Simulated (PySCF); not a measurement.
**SiHF (SMILES F[SiH]) at BCCD(T)/STO-6G**

What is the energy change on altering one bond length of SiHF at BCCD(T)/STO-6G? Input form: a Python script.

The calculation is run with PySCF 2.14.0.

9 further runs of the same task are left out: 9 set aside as unsound or not needed.

## Step 1: The structure to begin with

SiHF has 3 atoms, charge 0, and is taken as a singlet. As SMILES, `F[SiH]`. Geometry: relaxed at PBE0-D4/def2-TZVP.

Bond lengths: F1–Si2 1.612 Å, Si2–H3 1.541 Å. Angles: F1–Si2–H3 96.3°.

## Step 2: A single-point energy at BCCD(T)/STO-6G

job.py reads:

```python
from pyscf import gto, cc
from pyscf.cc.bccd import bccd_kernel_

mol = gto.M(
    atom='F -1.090200 0.024400 -0.602300; Si 0.186800 0.629400 0.173800; H 0.892400 -0.718600 0.415300',
    basis='sto-6g',
    charge=0,
    max_memory=1860,
    verbose=3,
)

calc0 = mol.RHF()
calc0.conv_tol = 1e-10
calc0.kernel()
if not calc0.converged:
    calc0 = calc0.newton().run(calc0.mo_coeff, calc0.mo_occ)

mycc = cc.CCSD(calc0, frozen=6).run()
mycc = bccd_kernel_(mycc, diis=True)
e_t = mycc.ccsd_t()
energy = mycc.e_tot + e_t
print('E = %.10f Eh' % energy)
```

Started as:

```console
$ OMP_NUM_THREADS=1 python job.py
```

Standard output:

```text
converged SCF energy = -387.380344892876
E(CCSD) = -387.4490594301923  E_corr = -0.06871453731608071
BCCD loop starts.

[... 22 lines left out ...]
CCSD converged
[... 23 lines left out ...]
CCSD converged
[... 22 lines left out ...]
CCSD converged
[... 3 lines left out ...]
******** <class 'pyscf.cc.ccsd.CCSD'> ********
CC2 = 0
CCSD nocc = 6, nmo = 9
frozen orbitals 6
max_cycle = 50
direct = 0
conv_tol = 1e-07
conv_tol_normt = 1e-05
diis_space = 6
diis_start_cycle = 0
diis_start_energy_diff = 1e+09
Init E_corr(CCSD) = -0.073398745044012
cycle = 1  E_corr(CCSD) = -0.0734004915578273  dE = -1.74651382e-06  norm(t1,t2) = 1.856e-05
cycle = 2  E_corr(CCSD) = -0.0733994916304007  dE = 9.99927427e-07  norm(t1,t2) = 5.9132e-06
cycle = 3  E_corr(CCSD) = -0.073399802812614  dE = -3.11182213e-07  norm(t1,t2) = 3.40469e-06
cycle = 4  E_corr(CCSD) = -0.0733996683388477  dE = 1.34473766e-07  norm(t1,t2) = 1.69521e-06
cycle = 5  E_corr(CCSD) = -0.0733997028498267  dE = -3.4510979e-08  norm(t1,t2) = 5.06075e-07
CCSD converged
E(CCSD) = -387.447672911017  E_corr = -0.07339970284982672
BCC iter:    3  E:    -387.447672911017  dE:    2.027e-07  |t1|:    1.481e-06
CCSD(T) correction = -0.00618767848367681
E = -387.4538605895 Eh
```

Run time: 1.7 s. Hardware: 1 thread of Arm Neoverse N1, shared host; peak memory 0.12 GiB.

## Step 3: The distorted shape at the same level

calc.py reads:

```python
from pyscf import gto, cc
from pyscf.cc.bccd import bccd_kernel_

mol = gto.M(
    atom='F -1.442988 0.698377 -0.723046; Si -0.165988 1.303377 0.053054; H 0.892400 -0.718600 0.415300',
    verbose=3,
    max_memory=1860,
    basis='sto-6g',
)

mf = mol.RHF()
mf.conv_tol = 1e-10
mf.kernel()
if not mf.converged:
    mf = mf.newton().run(mf.mo_coeff, mf.mo_occ)

mycc = cc.CCSD(mf, frozen=6).run()
mycc = bccd_kernel_(mycc, diis=True)
e_t = mycc.ccsd_t()
e_final = mycc.e_tot + e_t
print('Final energy', e_final)
```

Started as:

```console
$ OMP_NUM_THREADS=1 python calc.py
```

Standard output:

```text
converged SCF energy = -387.243494032196
E(CCSD) = -387.3556001111158  E_corr = -0.1121060789195517
BCCD loop starts.

[... 25 lines left out ...]
CCSD converged
[... 25 lines left out ...]
CCSD converged
[... 23 lines left out ...]
CCSD converged
[... 22 lines left out ...]
CCSD converged
[... 3 lines left out ...]
******** <class 'pyscf.cc.ccsd.CCSD'> ********
CC2 = 0
CCSD nocc = 6, nmo = 9
frozen orbitals 6
max_cycle = 50
direct = 0
conv_tol = 1e-07
conv_tol_normt = 1e-05
diis_space = 6
diis_start_cycle = 0
diis_start_energy_diff = 1e+09
Init E_corr(CCSD) = -0.120565820659364
cycle = 1  E_corr(CCSD) = -0.120565513600035  dE = 3.07059329e-07  norm(t1,t2) = 1.82845e-05
cycle = 2  E_corr(CCSD) = -0.120566304890147  dE = -7.91290112e-07  norm(t1,t2) = 4.48126e-06
cycle = 3  E_corr(CCSD) = -0.120565931328449  dE = 3.73561698e-07  norm(t1,t2) = 3.22844e-06
cycle = 4  E_corr(CCSD) = -0.120565848537143  dE = 8.27913058e-08  norm(t1,t2) = 8.01904e-07
CCSD converged
E(CCSD) = -387.3539501951236  E_corr = -0.1205658485371431
BCC iter:    4  E:    -387.353950195124  dE:   -2.627e-07  |t1|:    1.302e-07
CCSD(T) correction = -0.00849946041120112
Final energy -387.3624496555348
```

Run time: 1.8 s. Hardware: 1 thread of Arm Neoverse N1, shared host; peak memory 0.12 GiB.

## Step 4: Summary of results

Level: BCCD(T)/STO-6G, 6 core orbitals frozen.

```
                                                          quantity          value
                                         first shape: total energy  -387.45386 Eh
          first shape: correlation energy (6 core orbitals frozen)      -73.5 mEh
                                       first shape: (T) correction      -6.19 mEh
                                     distorted shape: total energy  -387.36245 Eh
      distorted shape: correlation energy (6 core orbitals frozen)     -119.0 mEh
                                   distorted shape: (T) correction      -8.50 mEh
energy change with the Si2–H3 bond stretched from 1.541 to 2.311 Å       2.487 eV
```

With the Si2–H3 bond stretched from 1.541 to 2.311 Å the energy rises by 2.49 eV (57 kcal/mol). The first shape isn't relaxed at this level, so the change isn't measured from a minimum. A restricted reference can't describe the breaking bond well at this length. The minimal basis adds a large error of its own. The triples (first shape) make up 8.4 % of the correlation energy. The triples (distorted shape) make up 7.1 % of the correlation energy.
